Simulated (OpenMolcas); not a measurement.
# LiOH (SMILES [Li][OH]) at M06/aug-cc-pVTZ (Cholesky decomposition), part 2 of 2

OpenMolcas 26.06. Earlier steps stand in the parts before.

## (3) The doublet cation, same level

File struct.xyz:

```xyz
3

Li     0.946120     0.730610     0.589190
O     -0.135800    -0.106190    -0.084710
H     -0.810320    -0.624420    -0.504480
```

File job.input:

```
* HLiO Kohn-Sham DFT

&GATEWAY
 BasLib=$CurrDir
 Coord=struct.xyz
 Basis=aug-cc-pVTZ
 Group=NoSym

&SEWARD
 Low

&SCF
 UHF
 Charge=1
 Spin=2
 KSDFT=M06
 PrOrbitals=1 1
```

The basis set aug-cc-pVTZ is read from a file made from the Basis Set Exchange's data (not shown).

Run with:

```console
$ export MOLCAS_MEM=1860
$ pymolcas job.input > job.log
```

The log of the run:

```text
--- Start Module: gateway ---

                                              &GATEWAY

                       available to each process: 1.9 GB of memory, 1 thread

 Basis Set     1 Label: LI.AUG-CC-PVTZ
 Basis set is read from library:.
 basistype.tbl is not found

 Basis Set     2 Label: O.AUG-CC-PVTZ
 Basis set is read from library:.
 basistype.tbl is not found

 Basis Set     3 Label: H.AUG-CC-PVTZ
 Basis set is read from library:.
 basistype.tbl is not found

++    Symmetry information:
      ---------------------

                    Character Table for C1

                             E
                    a        1  x, y, xy, Rz, z, xz, Ry, yz, Rx, I
--

++    Basis set information:
      ----------------------

      Basis set label: LI.AUG-CC-PVTZ.........

      Electronic valence basis set:
      ------------------
      Associated Effective Charge   3.000000 au
      Associated Actual Charge      3.000000 au
      Nuclear Model: Point charge

      Shell  nPrim  nBasis  Cartesian Spherical Contaminant
         s      12       5        X
         p       6       4        X
         d       3       3                 X
         f       2       2                 X

      Basis set label: O.AUG-CC-PVTZ.........

      Electronic valence basis set:
      ------------------
      Associated Effective Charge   8.000000 au
      Associated Actual Charge      8.000000 au
      Nuclear Model: Point charge

      Shell  nPrim  nBasis  Cartesian Spherical Contaminant
         s      11       5        X
         p       6       4        X
         d       3       3                 X
         f       2       2                 X

      Basis set label: H.AUG-CC-PVTZ.........

      Electronic valence basis set:
      ------------------
      Associated Effective Charge   1.000000 au
      Associated Actual Charge      1.000000 au
      Nuclear Model: Point charge

      Shell  nPrim  nBasis  Cartesian Spherical Contaminant
         s       6       4        X
         p       3       3        X
         d       2       2                 X
--

++    Molecular structure info:
      -------------------------

                    ************************************************
                    **** Cartesian Coordinates / bohr, angstrom ****
                    ************************************************

     Center  Label                x              y              z                     x              y              z
        1      LI1              1.787908       1.380653       1.113408              0.946120       0.730610       0.589190
        2      O2              -0.256625      -0.200670      -0.160079             -0.135800      -0.106190      -0.084710
        3      H3              -1.531283      -1.179983      -0.953329             -0.810320      -0.624420      -0.504480

                    ***************************************
                    *    InterNuclear Distances / bohr    *
                    ***************************************

               1 LI1           2 O2            3 H3
    1 LI1      0.000000
    2 O2       2.881399        0.000000
    3 H3       4.673894        1.792499        0.000000

                    *******************************************
                    *    InterNuclear Distances / angstrom    *
                    *******************************************

               1 LI1           2 O2            3 H3
    1 LI1      0.000000
    2 O2       1.524771        0.000000
    3 H3       2.473318        0.948550        0.000000

                    **************************************
                    *    Valence Bond Angles / degree    *
                    **************************************
                          Atom centers                 Phi
                      1 LI1      2 O2       3 H3       179.83
--

            Nuclear Potential Energy             13.43419201 au

--- Stop Module: gateway /rc=_RC_ALL_IS_WELL_ ---

--- Start Module: seward ---

                                              &SEWARD

                       available to each process: 1.9 GB of memory, 1 thread

               SEWARD will generate:
                  Multipole Moment integrals up to order  2
                  Kinetic Energy integrals
                  Nuclear Attraction integrals (point charge)
                  One-Electron Hamiltonian integrals
                  Velocity integrals
                  Orbital angular momentum around (  0.2871   0.2202   0.1786 )
                  Velocity quadrupole around (  0.2871   0.2202   0.1786 )
                  Cholesky decomposed two-electron repulsion integrals
                   - CD Threshold:   1.00E-04

                   Integrals are discarded if absolute value <: 1.00E-40
                   Integral cutoff threshold is set to       <: 1.00E-40

            Nuclear Potential Energy             13.43419201 au

      Basis set specifications :
      Symmetry species         a
      Basis functions          115

--- Stop Module: seward /rc=_RC_ALL_IS_WELL_ ---
--- Module seward spent 1 second ---

--- Start Module: scf ---

                                                &SCF

                       available to each process: 1.9 GB of memory, 1 thread

++    Input section:
      --------------

      Header of the integral files:

      Cartesian coordinates in angstrom:
      -----------------------------------------------------
      No.  Label        X            Y            Z
      -----------------------------------------------------
       1   LI1        0.94612000   0.73061000   0.58919000
       2   O2        -0.13580000  -0.10619000  -0.08471000
       3   H3        -0.81032000  -0.62442000  -0.50448000
[... 1 line left out ...]
      Nuclear repulsion energy =   13.43419201
[... 68 lines left out ...]
++ Convergence information
                               UHF M06        iterations: Energy and convergence statistics
[... 6 lines left out ...]
 DIIS_I optimization failed!
 DIIS_I optimization failed!
[... 17 lines left out ...]
       Convergence after  18 Iterations
[... 3 lines left out ...]
 *                                             SCF/KS-DFT Program, Final results                                             *
 *                                                       Final Results                                                       *
[... 38 lines left out ...]
          Orbital           41        42        43        44        45
          Energy            0.1465    0.1495    0.1554    0.1963    0.2034
          Occ. No.          0.0000    0.0000    0.0000    0.0000    0.0000

--

      All orbitals with orbital energies smaller than  E(LUMO)+0.5 are printed

++    Molecular orbitals:
      -------------------

      Title: UKS-DFT orbitals (beta)

      Molecular orbitals for symmetry species 1: a

          Orbital            1         2         3         4         5         6         7         8         9        10
          Energy          -19.5524   -2.2914   -1.2557   -0.7912   -0.6301   -0.4488   -0.2622   -0.1962   -0.1849   -0.1778
          Occ. No.          1.0000    1.0000    1.0000    1.0000    1.0000    0.0000    0.0000    0.0000    0.0000    0.0000

          Orbital           11        12        13        14        15        16        17        18        19        20
          Energy           -0.1238   -0.1145   -0.1073   -0.0903   -0.0878   -0.0841   -0.0718   -0.0661   -0.0626   -0.0373
          Occ. No.          0.0000    0.0000    0.0000    0.0000    0.0000    0.0000    0.0000    0.0000    0.0000    0.0000

          Orbital           21        22        23        24        25        26        27
          Energy           -0.0355   -0.0281   -0.0261   -0.0232   -0.0198   -0.0122    0.0095
          Occ. No.          0.0000    0.0000    0.0000    0.0000    0.0000    0.0000    0.0000

--

++    Molecular charges:
      ------------------

      Mulliken charges per centre and basis function type
      ---------------------------------------------------

                            LI1                     O2                      H3
                     alpha        beta       alpha        beta       alpha        beta
      1s           1.0525      1.0576      1.9228      1.9069      0.3023      0.3910
      2px          0.0357      0.0454      0.8199      0.3857      0.0046      0.0039
      2pz          0.0049      0.0149      0.9538      0.3357     -0.0018      0.0008
[... 16 lines of this table left out ...]
      Charge            0.7855                 -0.0736                  0.2881

      Total electronic charge=   11.000000

      Total            charge=    1.000000
--

++    Molecular orbitals:
      -------------------

      Title: Natural orbitals

      Molecular orbitals for symmetry species 1: a

          Orbital            1         2         3         4         5         6         7         8         9        10
          Energy           -2.3283  -19.5147   -0.8222   -0.6506   -1.2999   -0.5792    0.6347    0.2375    0.5039    6.5280
          Occ. No.          2.0000    2.0000    1.9996    1.9994    1.9992    1.0000    0.0008    0.0006    0.0004    0.0000

          Orbital           11        12        13        14        15        16        17        18        19        20
          Energy            1.3680   -0.2027   -0.0174   -0.1876    0.0095    0.0271   -0.1144   -0.0639   -0.0424   -0.0896
          Occ. No.          0.0000    0.0000    0.0000    0.0000    0.0000    0.0000    0.0000    0.0000    0.0000    0.0000

          Orbital           21        22        23        24        25        26        27        28        29        30
          Energy           -0.0502    0.0126   -0.0662    0.0087    0.0376   -0.0295   -0.0275   -0.0047    0.1285   -0.0163
          Occ. No.          0.0000    0.0000    0.0000    0.0000    0.0000    0.0000    0.0000    0.0000    0.0000    0.0000

          Orbital           31        32        33        34        35        36        37        38        39        40
          Energy            0.0189    0.1260    0.0930    0.0553    0.0684    0.1354    1.8691    0.8436    2.9516    0.0865
          Occ. No.          0.0000    0.0000    0.0000    0.0000    0.0000    0.0000    0.0000    0.0000    0.0000    0.0000

          Orbital           41        42        43        44        45        46        47        48        49        50
          Energy            3.3218    2.4012    0.3330    1.5220    0.1385    1.7901    0.1313    0.4802    0.1308    0.3364
          Occ. No.          0.0000    0.0000    0.0000    0.0000    0.0000    0.0000    0.0000    0.0000    0.0000    0.0000

          Orbital           51        52        53        54        55        56        57        58        59        60
          Energy            0.1341    0.2184    0.4072    2.5046    0.3581    1.7059    4.2697    0.2187    0.5223    0.3325
          Occ. No.          0.0000    0.0000    0.0000    0.0000    0.0000    0.0000    0.0000    0.0000    0.0000    0.0000

          Orbital           61        62        63        64        65        66        67        68        69        70
          Energy            0.3964    0.1230    1.2727    0.5195    1.4544    0.4687    0.4128    5.6310    1.3325    0.4856
          Occ. No.          0.0000    0.0000    0.0000    0.0000    0.0000    0.0000    0.0000    0.0000    0.0000    0.0000

          Orbital           71        72        73        74        75        76        77        78        79        80
          Energy            0.7241    7.0184    4.6493   11.0048    0.4917    1.7716    3.9202    1.7720    0.9655    2.3875
          Occ. No.          0.0000    0.0000    0.0000    0.0000    0.0000    0.0000    0.0000    0.0000    0.0000    0.0000

          Orbital           81        82        83        84        85        86        87        88        89        90
          Energy            0.4303    5.8836    1.2801    3.4852    4.6795    5.7239    6.3770    6.2985    3.5702    6.4179
          Occ. No.          0.0000    0.0000    0.0000    0.0000    0.0000    0.0000    0.0000    0.0000    0.0000    0.0000

          Orbital           91        92        93        94        95        96        97        98        99       100
          Energy            1.7377    3.5479    6.5950    2.4065    1.7952    0.7498    3.9277    3.5196    1.5497    6.5680
          Occ. No.          0.0000    0.0000    0.0000    0.0000    0.0000    0.0000    0.0000    0.0000    0.0000    0.0000

          Orbital          101
          Energy            0.4274
          Occ. No.          0.0000

--

++    Molecular properties:
      ---------------------

      Charge (e):
                      =    1.0000
      Dipole Moment (debye):
      Origin of the operator (angstrom)=    0.1519    0.1165    0.0945
                   X=  1.7663E+00               Y=  1.3724E+00               Z=  1.1007E+00           Total=  2.4930E+00
      Center of Charge (angstrom)
                     X=    0.51967195               Y=    0.40222479               Z=    0.32369212
      Quadrupole Moment (debye*angstrom):
      Origin of the operator (angstrom)=    0.1519    0.1165    0.0945
                  XX= -9.6880E-01              XY=  4.0503E+00              XZ=  2.8112E+00              YY= -3.5848E+00
                  YZ=  2.7817E+00              ZZ= -4.0531E+00
      In traceless form (debye*angstrom)
                  XX=  2.8501E+00              XY=  6.0754E+00              XZ=  4.2168E+00              YY= -1.0738E+00
                  YZ=  4.1725E+00              ZZ= -1.7763E+00
--

--- Stop Module: scf /rc=_RC_ALL_IS_WELL_ ---
--- Module scf spent 20 seconds ---

.##################.
.# Happy landing! #.
.##################.

    Timing: Wall=22.80 User=21.87 System=0.92
```

Wall time 23 s (1 thread of Arm Neoverse V1, shared host); peak memory 0.093 GiB.

## (4) What came out

What follows sums up all 2 parts.

Level: M06/aug-cc-pVTZ (Cholesky decomposition).

```
                                          quantity         value
                        singlet LiOH: total energy  -83.37662 Eh
                       singlet LiOH: dipole moment        4.30 D
                         singlet LiOH: HOMO energy      -6.47 eV
                         singlet LiOH: LUMO energy      -1.95 eV
                       singlet LiOH: HOMO–LUMO gap       4.52 eV
                      doublet cation: total energy  -83.03129 Eh
doublet cation: HOMO energy (highest over α and β)     -17.15 eV
 doublet cation: LUMO energy (lowest over α and β)     -12.21 eV
                              doublet cation: ⟨S²⟩         0.754
vertical ionisation energy (to the doublet cation)      9.397 eV
```

This program's gradients are faulty for this kind of reference, so any forces in the log (doublet cation) can't be trusted; the energy can. The vertical ionisation energy comes to 9.40 eV (907 kJ/mol). The negative HOMO energy of the first species, 6.47 eV, lies 2.93 eV below that difference. Mulliken charges (singlet LiOH) run from -0.79 on O2 to +0.41 on Li1; in a basis this large or diffuse they mean little. Mulliken charges (doublet cation) run from -0.07 on O2 to +0.79 on Li1; in a basis this large or diffuse they mean little.
